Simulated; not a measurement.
C2H4FNO can be A, `N=COCF`, or B, `O/C=N/CF`.

Gas-phase electronic energies from the program, PBE0-D4/def2-TZVP geometries. CBS: MP2 limit from def2 TZ/QZ plus the TZ coupled-cluster correction, frozen cores. DFT in def2-TZVPP. B3LYP here is the variant with VWN-RPA as its local correlation; programs differ in this. Each species was taken in one conformer, which may not be the lowest.

(1) Which is lower in electronic energy at CCSD(T)/CBS, and by how much? (An estimate is asked.)

(2) Give E(B) − E(A) in kJ/mol with PBE0-D4, CCSD/def2-TZVPP, CCSD(T)/def2-SVP, ωB97M-V, B3LYP, MP2/def2-TZVPP, CCSD(T)/def2-TZVPP. (Estimate.)

(3) Does the order hold for the free energy at 298.15 K (harmonic terms from PBE0-D4)? (An estimate is asked.)

Largest T1 diagnostic: 0.013.

## Answers

(1) The calculation gave: B, by 42.6 kJ/mol.

(2) The calculation gave: PBE0-D4 -46.7, CCSD/def2-TZVPP -40.7, CCSD(T)/def2-SVP -46.8, ωB97M-V -44.1, B3LYP -45.1, MP2/def2-TZVPP -44.1, CCSD(T)/def2-TZVPP -40.4. None reverses the order clearly.

(3) Computed: Yes: G(B) − G(A) = -40.5 kJ/mol, for one conformer each.

At CCSD(T), def2-SVP lies −4.1 kJ/mol from the extrapolated value and def2-TZVPP +2.3 kJ/mol. Leaving LDA and LC-ωPBE aside and taking each functional with its dispersion term where it has one, the values, not all of them listed here, spread over 4.2 kJ/mol, from PBE-D4 to B97M-V. LDA lies −3.7 kJ/mol from PBE without D4.

Wall-clock times of runs on species here (9 atoms): PBE-D4/def2-TZVPP single point (2 runs), 2.8 to 2.9 s each; CCSD(T)/def2-SVP single point (2 runs), 5.5 to 6 s each; wB97M-V/def2-TZVPP single point (2 runs), 12 s each; CCSD(T)/def2-TZVPP single point (2 runs), 2.3 to 2.4 min each. They ran on 2 threads of Arm Neoverse V1. The hosts were shared, and the program was a development build.
